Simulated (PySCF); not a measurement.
# BH2O (SMILES [BH]O): NEVPT2(3,3)/STO-6G

What is the energy change on altering one bond length of BH2O at NEVPT2(3,3)/STO-6G? The job is set up through a Python script.

The calculation is run with PySCF 2.14.0.

21 further runs of the same task are left out: 8 that didn't finish, 13 set aside as unsound or not needed.

## (1) The system as given

BH2O: 4 atoms, total charge 0, spin state doublet. SMILES: `[BH]O`. The coordinates come from a PBE0-D4/def2-TZVP relaxation.

Bond lengths: B1–O2 1.333 Å, B1–H3 1.201 Å, O2–H4 0.961 Å. Angles: B1–O2–H4 114.6°, O2–B1–H3 121.0°.

## (2) A single-point energy at NEVPT2(3,3)/STO-6G

job.py reads:

```python
import numpy
from pyscf import gto, scf, mp, mcscf, mrpt

molecule = gto.Mole()
molecule.atom = 'B -0.006100 -0.485500 0.388300; O 0.119700 0.544500 -0.448600; H -1.064200 -1.032400 0.540300; H 1.006100 0.913200 -0.500300'
molecule.verbose = 3
molecule.charge = 0
molecule.spin = 1
molecule.max_memory = 1860
molecule.basis = 'sto-6g'
molecule.build()

hf = scf.ROHF(molecule)
hf.conv_tol = 1e-10
hf.kernel()
if not hf.converged:
    hf = hf.newton().run(hf.mo_coeff, hf.mo_occ)

pt = mp.MP2(scf.addons.convert_to_uhf(hf)).run()
noons, natorbs = mcscf.addons.make_natural_orbitals(pt)
print('natural occupations', numpy.round(noons[:40], 4))
cas = mcscf.CASSCF(hf, 3, 3)
cas.fix_spin_(ss=0.75)
cas.natorb = True
cas.kernel(natorbs)
e_pt2 = mrpt.NEVPT(cas).kernel()
energy = cas.e_tot + e_pt2
print('Final energy', energy)
```

Run with:

```
$ OMP_NUM_THREADS=1 python job.py
```

Log:

```text
converged SCF energy = -100.290234091248
E(UMP2) = -100.361804159066  E_corr = -0.0715700678179939
E(SCS-UMP2) = -100.365666181764  E_corr = -0.0754320905166361
natural occupations [2.     2.     1.9973 1.9902 1.9873 1.9841 1.9824 1.0022 0.0194 0.0153
 0.0131 0.0088]
CASSCF energy = -100.299290463418
CASCI E = -100.299290463418  E(CI) = -2.61309534021689  S^2 = 0.7500000
Sr    (-1)',   E = -0.00092005141226
Si    (+1)',   E = -0.00378948364666
Sijrs (0)  ,   E = -0.03542286910770
Sijr  (+1) ,   E = -0.00409348429509
Srsi  (-1) ,   E = -0.00159865684563
Srs   (-2) ,   E = -0.00041601053648
Sij   (+2) ,   E = -0.00097698058298
Sir   (0)' ,   E = -0.02163108505358
Nevpt2 Energy = -0.068848621480378
Final energy -100.3681390848985
```

Wall time 0.89 s (1 thread of Arm Neoverse V1, shared host); peak memory 0.12 GiB.

## (3) The distorted shape, same level

input.py reads:

```python
import numpy
from pyscf import gto, scf, mp, mcscf, mrpt

system = gto.M(
    atom='''
B   -0.157060  -1.721503   1.392582
O    0.119700   0.544500  -0.448600
H   -1.215160  -2.268403   1.544582
H    1.006100   0.913200  -0.500300
''',
    basis='sto-6g',
    verbose=3,
    spin=1,
    max_memory=1860,
    charge=0,
)

mf = scf.ROHF(system)
mf.conv_tol = 1e-10
mf.kernel()
if not mf.converged:
    mf = mf.newton().run(mf.mo_coeff, mf.mo_occ)

pt = mp.MP2(scf.addons.convert_to_uhf(mf)).run()
noons, natorbs = mcscf.addons.make_natural_orbitals(pt)
print('natural occupations', numpy.round(noons[:40], 4))
cas = mcscf.CASSCF(mf, 3, 3)
cas.fix_spin_(ss=0.75)
cas.natorb = True
cas.kernel(natorbs)
e_pt2 = mrpt.NEVPT(cas).kernel()
etot = cas.e_tot + e_pt2
print('E(%s) = %.9f' % ('NEVPT2', etot))
```

Run with:

```
$ OMP_NUM_THREADS=1 python input.py
```

Log:

```text
converged SCF energy = -100.078192413883
E(UMP2) = -100.12304805281  E_corr = -0.0448556389263823
E(SCS-UMP2) = -100.131900369743  E_corr = -0.0537079558600261
natural occupations [2.     2.     1.9995 1.9991 1.9907 1.9893 1.9719 1.     0.0141 0.014
 0.012  0.0093]
CASSCF energy = -100.100133296152
CASCI E = -100.100133296152  E(CI) = -2.15444756333483  S^2 = 0.7500000
Sr    (-1)',   E = -0.00002092196197
Si    (+1)',   E = -0.00000510000335
Sijrs (0)  ,   E = -0.02524254618000
Sijr  (+1) ,   E = -0.00004557605504
Srsi  (-1) ,   E = -0.00130686458645
Srs   (-2) ,   E = -0.00474504991994
Sij   (+2) ,   E = -0.00026389449818
Sir   (0)' ,   E = -0.00175441877825
Nevpt2 Energy = -0.033384371983167
E(NEVPT2) = -100.133517668
```

It took 0.93 s on 1 thread of Arm Neoverse V1, shared host; peak memory 0.12 GiB.

## (4) Outcome

At NEVPT2(3,3)/STO-6G:

| quantity | value |
| --- | --- |
| first shape: total energy | -100.36814 Eh |
| first shape: dipole moment (Hartree–Fock density) | 1.73 D |
| distorted shape: total energy | -100.13352 Eh |
| distorted shape: dipole moment (Hartree–Fock density) | 0.31 D |
| energy change with the B1–O2 bond stretched from 1.333 to 2.933 Å | 6.384 eV |

With the B1–O2 bond stretched from 1.333 to 2.933 Å the energy rises by 6.38 eV (147 kcal/mol). The first shape isn't relaxed at this level, so the change isn't measured from a minimum. The minimal basis adds a large error of its own. Mulliken charges (first shape) of the mean-field density run from -0.38 on O2 to +0.25 on B1.
